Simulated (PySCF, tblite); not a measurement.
# C₃H₄N₂: metal-cation adducts, part 2 of 4

tblite 0.8.0 and PySCF 2.14.0. Atoms count from 0. Earlier steps stand in the parts before.

## Step 11: Optimising the geometry with GFN2-xTB

This step treats C₃H₄CsN₂+, `C=NCC#N.[Cs+]`.

What the job is given:

```
{"job": {"kind": "relax", "xc": "GFN2-xTB", "basis": "xTB"}, "charge": 1, "multiplicity": 1}
C      1.528500     0.246000    -0.549200
N      0.328400    -0.109900    -0.847700
C     -0.516600    -0.454400     0.280500
C     -1.774700     0.347900     0.205800
N     -2.749900     0.951600     0.221900
H      2.196000     0.492600    -1.368600
H      1.894500     0.356200     0.481200
H     -0.802100    -1.502500     0.202600
H     -0.064500    -0.307200     1.275100
Cs    -0.537400    -0.787700    -3.940800
```

Standard output:

```text
step      E/eV     max force
  0    -382.72543    2.271
  1    -382.77536    2.030
  2    -382.80585    0.959
  3    -382.79963    1.866
  4    -382.81581    0.163
  5    -382.81852    0.197
  6    -382.82408    0.244
  7    -382.82704    0.236
  8    -382.83088    0.200
  9    -382.83464    0.225
 10    -382.84232    0.335
 11    -382.85603    0.527
 12    -382.87873    0.691
 13    -382.90718    0.681
 14    -382.93604    0.513
 15    -382.95843    0.570
 16    -382.97487    0.764
 17    -382.99520    0.466
 18    -383.00370    1.551
 19    -383.02241    0.632
 20    -383.03851    0.503
 21    -383.06505    0.531
 22    -383.04378    0.754
 23    -383.07379    0.342
 24    -383.07900    0.234
 25    -383.08285    0.165
 26    -383.09511    0.226
 27    -383.09788    0.194
 28    -383.10163    0.147
 29    -383.10409    0.172
 30    -383.10779    0.174
 31    -383.11144    0.196
 32    -383.11589    0.214
 33    -383.12068    0.178
 34    -383.12575    0.200
 35    -383.13001    0.196
 36    -383.13324    0.184
 37    -383.13594    0.133
 38    -383.13874    0.142
 39    -383.14147    0.200
 40    -383.14393    0.159
 41    -383.14606    0.160
 42    -383.14831    0.158
 43    -383.15102    0.167
 44    -383.15407    0.227
 45    -383.15700    0.210
 46    -383.15985    0.254
 47    -383.16232    0.151
 48    -383.16421    0.129
 49    -383.16538    0.097
 50    -383.16590    0.080
 51    -383.16633    0.073
 52    -383.16686    0.071
 53    -383.16767    0.072
 54    -383.16901    0.114
 55    -383.17093    0.150
 56    -383.17284    0.128
 57    -383.17401    0.107
 58    -383.17462    0.092
 59    -383.17517    0.078
 60    -383.17572    0.053
 61    -383.17604    0.044
 62    -383.17620    0.069
 63    -383.17630    0.054
 64    -383.17644    0.052
 65    -383.17659    0.045
 66    -383.17679    0.055
 67    -383.17701    0.054
 68    -383.17728    0.065
 69    -383.17761    0.078
 70    -383.17797    0.055
 71    -383.17828    0.065
 72    -383.17844    0.045
 73    -383.17857    0.042
 74    -383.17874    0.037
 75    -383.17886    0.043
 76    -383.17903    0.052
 77    -383.17926    0.056
 78    -383.17955    0.068
 79    -383.17979    0.055
 80    -383.17993    0.035
 81    -383.18000    0.017
 82    -383.18001    0.006
```

Hardware: 1 thread of Arm Neoverse V2, shared host.

Relaxation path: (not every step is listed) (the energy doesn't fall at every step)

```
step  energy from step 0 (eV)  largest force (eV/Å)
   0                   0.0000                2.2711
   1                  -0.0499                2.0300
   2                  -0.0804                0.9591
   3                  -0.0742                1.8660
   4                  -0.0904                0.1626
   5                  -0.0931                0.1966
   6                  -0.0986                0.2445
   7                  -0.1016                0.2357
   8                  -0.1054                0.1997
  14                  -0.2106                0.5134
  20                  -0.3131                0.5031
  26                  -0.3697                0.2264
  32                  -0.3905                0.2143
  38                  -0.4133                0.1422
  44                  -0.4286                0.2267
  50                  -0.4405                0.0799
  56                  -0.4474                0.1282
  62                  -0.4508                0.0688
  68                  -0.4518                0.0654
  74                  -0.4533                0.0369
  77                  -0.4538                0.0559
  78                  -0.4541                0.0679
  79                  -0.4544                0.0550
  80                  -0.4545                0.0347
  81                  -0.4546                0.0169
  82                  -0.4546                0.0057
```

Close pairs (by a distance rule), those that changed most:

```
  bond  before (Å)  after (Å)  change (Å)
N4–Cs9       5.025      2.717      -2.308
C3–Cs9       4.474      3.190      -1.284
N1–Cs9       3.283      3.704      +0.421
 C2–C3       1.494      1.436      -0.058
 C0–N1       1.287      1.254      -0.032
 C2–H7       1.089      1.099      +0.010
 C0–H6       1.099      1.093      -0.006
 C0–H5       1.085      1.080      -0.006
```

The final coordinates are the input of the step that follows.

## Step 12: Harmonic vibrations with GFN2-xTB

What the job is given:

```
{"job": {"kind": "ir", "xc": "GFN2-xTB", "basis": "xTB"}, "charge": 1, "multiplicity": 1}
C      1.737768     0.143482    -0.369228
N      0.588938    -0.218007    -0.720194
C     -0.431176    -0.395977     0.303601
C     -1.694351    -0.040481    -0.278689
N     -2.641418     0.245428    -0.851161
H      2.500679     0.242846    -1.126778
H      2.024627     0.352370     0.664368
H     -0.465519    -1.458782     0.580577
H     -0.240757     0.192198     1.215005
Cs    -1.876510     0.169315    -3.456725
```

Standard output:

```text
mode    cm-1     km/mol
  1      32.0      2.62
  2      63.5      8.88
  3      97.7     13.14
  4     122.9     13.27
  5     192.8     11.44
  6     353.4      3.22
  7     432.4      9.90
  8     540.6      3.77
  9     665.7      7.33
 10     917.3     15.75
 11     948.2      3.16
 12     997.9     14.37
 13    1009.6     17.68
 14    1107.8      3.95
 15    1150.9     11.22
 16    1269.8      5.96
 17    1363.1     31.99
 18    1396.2      4.22
 19    1735.1     17.51
 20    2404.9    225.14
 21    2862.8      7.28
 22    2901.9      1.44
 23    2929.6     35.87
 24    3086.9      1.37
ZPE 170.965  H(298)-E 193.710  G(298)-E 80.868 kJ/mol  S 378.47 J/(mol K)
```

The strongest bands and the atoms that carry them (share of the mass-weighted mode):

```
cm⁻¹  km/mol                                atoms
 123    13.3  N4 38 %, N1 17 %, C3 16 %, Cs9 11 %
 917    15.8            C2 35 %, H7 23 %, H8 16 %
 998    14.4            H6 38 %, H5 34 %, C0 25 %
1010    17.7   C2 37 %, H8 17 %, H7 14 %, N4 14 %
1363    32.0                     H8 46 %, H7 44 %
1735    17.5                     C0 50 %, N1 46 %
2405   225.1                     C3 60 %, N4 39 %
2930    35.9                              H6 93 %
```

## Step 13: Relaxing the molecule at PBE0-D3(BJ)/def2-SVP

This step treats C₃H₄CsN₂+, `C=NCC#N.[Cs+]`.

The job, as its differences from that of step 12:

```diff
@@ -1,2 +1,2 @@
-{"job": {"kind": "ir", "xc": "GFN2-xTB", "basis": "xTB"}, "charge": 1, "multiplicity": 1}
+{"job": {"xc": "PBE0", "basis": "def2-SVP", "d3": "d3bj", "grid": 1, "kind": "geom"}, "charge": 1, "multiplicity": 1}
 C      1.737768     0.143482    -0.369228
```

Standard output:

```text
step   0  E = -245.76174560  max force = 0.032624
step   1  E = -245.77026540  max force = 0.002554
step   2  E = -245.77043300  max force = 0.000774
step   3  E = -245.77066940  max force = 0.005201
step   4  E = -245.77071106  max force = 0.003106
step   5  E = -245.77073638  max force = 0.001344
step   6  E = -245.77073908  max force = 0.000169
optimisation converged
```

It took 29 s on 1 thread of Arm Neoverse V2, shared host.

Along the way:

```csv
step,energy from step 0 (eV),largest force component (eV/Å)
0,0.0000,1.6776
1,-0.2318,0.1313
2,-0.2364,0.0398
3,-0.2428,0.2674
4,-0.2440,0.1597
5,-0.2447,0.0691
6,-0.2447,0.0087
```

Distances of close pairs at the start and the end, largest changes first:

```csv
bond,before (Å),after (Å),change (Å)
N4–Cs9,2.717,3.192,+0.476
N1–Cs9,3.704,3.416,-0.287
C3–Cs9,3.190,3.448,+0.258
C2–C3,1.436,1.463,+0.027
C0–H5,1.080,1.098,+0.018
C3–N4,1.143,1.157,+0.014
C0–N1,1.254,1.267,+0.013
C0–H6,1.093,1.105,+0.012
```

The next job starts from the end point, and lists it.

| at the end point | value |
| --- | --- |
| point group (found at 0.08 Å tolerance) | C1 |
| rotational constants (GHz, main isotopes) | 3.041, 0.919, 0.716 |

## Step 14: Single point (C3H4CsN2+): wB97X-D3(BJ)/def2-TZVP

Geometry: PBE0-D3(BJ)/def2-SVP.

What the job is given:

```
{"job": {"kind": "sp", "xc": "wB97X", "basis": "def2-TZVP", "d3": "d3bj", "grid": 2}, "charge": 1, "multiplicity": 1}
C      1.672230     0.138294    -0.495192
N      0.479888    -0.195384    -0.763827
C     -0.431080    -0.383648     0.354978
C     -1.774684    -0.029721    -0.101771
N     -2.775452     0.246056    -0.612662
H      2.392057     0.262144    -1.314866
H      2.042322     0.311048     0.531337
H     -0.445502    -1.449382     0.645013
H     -0.171708     0.197915     1.258407
Cs    -1.491576     0.141013    -3.533601
```

Standard output:

```text
coarse grid: 44536 points
cycle   1  E = -246.2851375866  dE = -2.445e+00  |g| = 6.549e-01  |ddm| = 2.965e+00
cycle   2  E = -246.2423999782  dE =  4.274e-02  |g| = 8.746e-01  |ddm| = 1.043e+00
cycle   3  E = -246.3962290975  dE = -1.538e-01  |g| = 8.506e-02  |ddm| = 5.136e-01
cycle   4  E = -246.3972829644  dE = -1.054e-03  |g| = 5.823e-02  |ddm| = 9.285e-02
cycle   5  E = -246.3979553014  dE = -6.723e-04  |g| = 1.489e-02  |ddm| = 4.095e-02
cycle   6  E = -246.3980047156  dE = -4.941e-05  |g| = 3.363e-03  |ddm| = 1.414e-02
cycle   7  E = -246.3980092232  dE = -4.508e-06  |g| = 1.099e-03  |ddm| = 6.684e-03
final grid: 92512 points
cycle   8  E = -246.3979985718  dE = -1.551e-06  |g| = 9.472e-04  |ddm| = 6.934e-03
cycle   9  E = -246.3979985437  dE =  2.812e-08  |g| = 1.146e-03  |ddm| = 1.201e-03
cycle  10  E = -246.3979987920  dE = -2.483e-07  |g| = 9.435e-05  |ddm| = 5.827e-04
cycle  11  E = -246.3979987951  dE = -3.099e-09  |g| = 7.989e-05  |ddm| = 1.482e-04
converged SCF energy = -246.3979987951
```

It took 8.9 s on 1 thread of Arm Neoverse V2, shared host; peak memory 0.82 GiB.

## Step 15: Relaxing the molecule with GFN2-xTB

This step treats C3H4KN2+, `C=NCC#N.[K+]`.

What the job is given:

```
{"job": {"kind": "relax", "xc": "GFN2-xTB", "basis": "xTB"}, "charge": 1, "multiplicity": 1}
C      1.528500     0.246000    -0.549200
N      0.328400    -0.109900    -0.847700
C     -0.516600    -0.454400     0.280500
C     -1.774700     0.347900     0.205800
N     -2.749900     0.951600     0.221900
H      2.196000     0.492600    -1.368600
H      1.894500     0.356200     0.481200
H     -0.802100    -1.502500     0.202600
H     -0.064500    -0.307200     1.275100
K     -5.057000     2.677400     0.305700
```

Standard output:

```text
step      E/eV     max force
  0    -383.04964    2.495
  1    -383.10774    2.350
  2    -383.15028    1.324
  3    -383.14311    1.763
  4    -383.16470    0.280
  5    -383.16947    0.280
  6    -383.17917    0.435
  7    -383.18628    0.438
  8    -383.19512    0.283
  9    -383.20383    0.359
 10    -383.21612    0.456
 11    -383.23045    0.461
 12    -383.24377    0.413
 13    -383.25313    0.249
 14    -383.25717    0.197
 15    -383.25945    0.191
 16    -383.26131    0.130
 17    -383.26255    0.111
 18    -383.26350    0.102
 19    -383.26448    0.117
 20    -383.26546    0.109
 21    -383.26619    0.077
 22    -383.26668    0.072
 23    -383.26713    0.072
 24    -383.26767    0.083
 25    -383.26816    0.066
 26    -383.26848    0.054
 27    -383.26872    0.055
 28    -383.26906    0.073
 29    -383.26958    0.083
 30    -383.27022    0.075
 31    -383.27089    0.081
 32    -383.27160    0.098
 33    -383.27244    0.124
 34    -383.27330    0.105
 35    -383.27389    0.059
 36    -383.27422    0.060
 37    -383.27453    0.054
 38    -383.27497    0.080
 39    -383.27556    0.087
 40    -383.27613    0.063
 41    -383.27656    0.060
 42    -383.27689    0.053
 43    -383.27719    0.053
 44    -383.27740    0.041
 45    -383.27749    0.022
 46    -383.27753    0.013
 47    -383.27755    0.011
 48    -383.27757    0.010
 49    -383.27759    0.015
 50    -383.27761    0.017
 51    -383.27764    0.013
 52    -383.27765    0.013
 53    -383.27767    0.013
 54    -383.27769    0.015
 55    -383.27772    0.017
 56    -383.27775    0.014
 57    -383.27777    0.013
 58    -383.27778    0.011
 59    -383.27780    0.014
 60    -383.27783    0.018
 61    -383.27786    0.018
 62    -383.27789    0.014
 63    -383.27791    0.011
 64    -383.27792    0.011
 65    -383.27793    0.006
```

The steps of the relaxation: (not every step is listed) (the energy doesn't fall at every step)

```
step  energy from step 0 (eV)  largest force (eV/Å)
   0                   0.0000                2.4948
   1                  -0.0581                2.3499
   2                  -0.1006                1.3239
   3                  -0.0935                1.7630
   4                  -0.1151                0.2801
   5                  -0.1198                0.2796
   6                  -0.1295                0.4345
   7                  -0.1366                0.4384
   8                  -0.1455                0.2834
  13                  -0.2035                0.2494
  18                  -0.2139                0.1016
  23                  -0.2175                0.0720
  28                  -0.2194                0.0733
  33                  -0.2228                0.1240
  38                  -0.2253                0.0803
  43                  -0.2276                0.0532
  48                  -0.2279                0.0103
  53                  -0.2280                0.0126
  58                  -0.2281                0.0112
  60                  -0.2282                0.0181
  61                  -0.2282                0.0184
  62                  -0.2283                0.0140
  63                  -0.2283                0.0108
  64                  -0.2283                0.0112
  65                  -0.2283                0.0065
```

Close pairs (by a distance rule), those that changed most:

```csv
bond,before (Å),after (Å),change (Å)
N4–K9,2.882,2.445,-0.437
C2–C3,1.494,1.432,-0.062
C0–N1,1.287,1.251,-0.036
C2–H7,1.089,1.098,+0.009
C0–H5,1.085,1.079,-0.006
C0–H6,1.099,1.093,-0.006
N1–C2,1.451,1.447,-0.004
C2–H8,1.102,1.105,+0.002
```

The end geometry stands in the next job.

## Step 16: Harmonic vibrations with GFN2-xTB

What the job is given:

```
{"job": {"kind": "ir", "xc": "GFN2-xTB", "basis": "xTB"}, "charge": 1, "multiplicity": 1}
C      1.454556     0.287163    -0.571526
N      0.237491     0.062032    -0.754282
C     -0.579581    -0.409062     0.342974
C     -1.789390     0.356373     0.382686
N     -2.737404     0.998027     0.378773
H      2.036658     0.608298    -1.421134
H      1.975224     0.173055     0.383247
H     -0.849691    -1.453241     0.134807
H     -0.085126    -0.359828     1.329799
K     -4.680128     2.434604     0.001996
```

Standard output:

```text
mode    cm-1     km/mol
  1      42.0     12.26
  2      69.9     30.75
  3      95.5     10.59
  4     143.5     17.26
  5     195.5     11.70
  6     370.2      8.38
  7     424.3     11.89
  8     526.1      4.63
  9     683.0      5.87
 10     917.1     15.80
 11     950.1      2.40
 12     998.0     12.13
 13    1016.8     19.39
 14    1095.1      2.12
 15    1150.5     13.86
 16    1256.2      2.79
 17    1357.4     19.55
 18    1400.9      5.53
 19    1751.7     30.91
 20    2394.5    293.00
 21    2812.0     14.61
 22    2908.1      4.50
 23    2914.3     63.67
 24    3100.7      0.98
ZPE 170.908  H(298)-E 193.444  G(298)-E 84.895 kJ/mol  S 364.07 J/(mol K)
```

The strongest bands and the atoms that carry them (share of the mass-weighted mode):

| cm⁻¹ | km/mol | atoms |
| --- | --- | --- |
| 70 | 30.8 | N1 24 %, N4 21 %, H6 18 %, C0 17 % |
| 144 | 17.3 | K9 51 %, N4 20 % |
| 917 | 15.8 | C2 35 %, H7 25 %, H8 16 % |
| 1017 | 19.4 | C2 39 %, H8 14 %, H7 13 %, N4 13 % |
| 1357 | 19.6 | H8 47 %, H7 44 % |
| 1752 | 30.9 | C0 50 %, N1 47 % |
| 2394 | 293.0 | C3 60 %, N4 40 % |
| 2914 | 63.7 | H6 92 % |

## Step 17: Optimising the geometry at PBE0-D3(BJ)/def2-SVP

This step treats C3H4KN2+, `C=NCC#N.[K+]`.

The job, as its differences from that of step 16:

```diff
@@ -1,2 +1,2 @@
-{"job": {"kind": "ir", "xc": "GFN2-xTB", "basis": "xTB"}, "charge": 1, "multiplicity": 1}
+{"job": {"xc": "PBE0", "basis": "def2-SVP", "d3": "d3bj", "grid": 1, "kind": "geom"}, "charge": 1, "multiplicity": 1}
 C      1.454556     0.287163    -0.571526
```

Standard output:

```text
step   0  E = -825.27995889  max force = 0.023351
step   1  E = -825.28450128  max force = 0.004053
step   2  E = -825.28481928  max force = 0.001118
step   3  E = -825.28488240  max force = 0.000657
step   4  E = -825.28488818  max force = 0.000358
optimisation converged
```

Run time: 18 s. Hardware: 1 thread of Arm Neoverse V2, shared host.

Step by step:

```
step  energy from step 0 (eV)  largest force component (eV/Å)
   0                   0.0000                          1.2008
   1                  -0.1236                          0.2084
   2                  -0.1323                          0.0575
   3                  -0.1340                          0.0338
   4                  -0.1341                          0.0184
```

Close pairs (by a distance rule), those that changed most:

| bond | before (Å) | after (Å) | change (Å) |
| --- | --- | --- | --- |
| N4–K9 | 2.445 | 2.648 | +0.203 |
| C2–C3 | 1.432 | 1.464 | +0.032 |
| C0–H5 | 1.079 | 1.098 | +0.019 |
| C0–H6 | 1.093 | 1.107 | +0.014 |
| C0–N1 | 1.251 | 1.264 | +0.013 |
| C3–N4 | 1.145 | 1.156 | +0.011 |
| C2–H7 | 1.098 | 1.105 | +0.007 |
| N1–C2 | 1.447 | 1.442 | -0.005 |

The next job starts from the end point, and lists it.

| at the end point | value |
| --- | --- |
| point group (found at 0.08 Å tolerance) | C1 |
| rotational constants (GHz, main isotopes) | 12.941, 0.669, 0.646 |

## Step 18: Single point (C₃H₄KN₂+): wB97X-D3(BJ)/def2-TZVP

Geometry: PBE0-D3(BJ)/def2-SVP.

What the job is given:

```
{"job": {"kind": "sp", "xc": "wB97X", "basis": "def2-TZVP", "d3": "d3bj", "grid": 2}, "charge": 1, "multiplicity": 1}
C      1.495626     0.150576    -0.604234
N      0.253031     0.022341    -0.796883
C     -0.557034    -0.359061     0.332957
C     -1.773923     0.453556     0.375244
N     -2.732053     1.099522     0.400683
H      2.138339     0.415598    -1.453899
H      1.985773     0.007420     0.377953
H     -0.884740    -1.407321     0.208853
H     -0.059107    -0.287894     1.321897
K     -4.882736     2.602712     0.045217
```

Standard output:

```text
coarse grid: 10280 points
cycle   1  E = -826.0682073024  dE =  8.083e-01  |g| = 5.739e-01  |ddm| = 2.439e+00
cycle   2  E = -826.0198342363  dE =  4.837e-02  |g| = 8.099e-01  |ddm| = 7.582e-01
cycle   3  E = -826.1498869315  dE = -1.301e-01  |g| = 6.700e-02  |ddm| = 3.704e-01
cycle   4  E = -826.1505624983  dE = -6.756e-04  |g| = 4.586e-02  |ddm| = 8.546e-02
cycle   5  E = -826.1509832348  dE = -4.207e-04  |g| = 1.152e-02  |ddm| = 3.886e-02
cycle   6  E = -826.1510133111  dE = -3.008e-05  |g| = 2.705e-03  |ddm| = 1.430e-02
cycle   7  E = -826.1510159041  dE = -2.593e-06  |g| = 7.988e-04  |ddm| = 5.353e-03
final grid: 89776 points
cycle   8  E = -826.1329363347  dE = -5.285e-05  |g| = 2.162e-03  |ddm| = 5.849e-02
cycle   9  E = -826.1329371381  dE = -8.034e-07  |g| = 1.041e-03  |ddm| = 3.890e-03
cycle  10  E = -826.1329372994  dE = -1.613e-07  |g| = 6.505e-04  |ddm| = 8.805e-04
cycle  11  E = -826.1329373813  dE = -8.193e-08  |g| = 2.278e-04  |ddm| = 3.868e-04
cycle  12  E = -826.1329373925  dE = -1.120e-08  |g| = 4.080e-05  |ddm| = 1.382e-04
cycle  13  E = -826.1329373933  dE = -8.004e-10  |g| = 2.866e-05  |ddm| = 5.868e-05
converged SCF energy = -826.1329373933
```

Wall time 9 s (1 thread of Arm Neoverse V2, shared host).

(Part 2 of 4 ends here.)
